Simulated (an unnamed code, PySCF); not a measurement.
# How the smallest direct gap on the k points sampled of zinc-blende AlN (metastable phase) moves with the method

No measured value is used here.

```tsv
level (code)	value (eV)	cell (Å³/atom)
LDA (unnamed code)	?	10.50
PBE (unnamed code)	4.11	10.50
rVV10 (unnamed code)	4.01	10.73
r²SCAN (unnamed code)	?	10.50
HSE06 (unnamed code)	5.48	10.50
Hartree–Fock (PySCF)	13.49 ± 0.1	10.50
G0W0@HSE06 (unnamed code)	6.51 ± 0.002	10.50
```

Problem. What belongs in the gaps?

Solution. 
- LDA (unnamed code), value (eV): 4.16
- r²SCAN (unnamed code), value (eV): 4.78

Computed values are for a static lattice.  A ± on a computed value is a rough bar: the spread of its extrapolation, a floor set from checks against published values, or a statistical error. G0W0@HSE06: GW on a hybrid start was not checked against another program. Values are at the measured cell; rVV10 at the level's own relaxed cell. Cutoffs and k meshes differ between the levels. The unnamed code's density-functional and Hartree–Fock values are scalar-relativistic unless marked +SOC, with PAW data made under PBE.
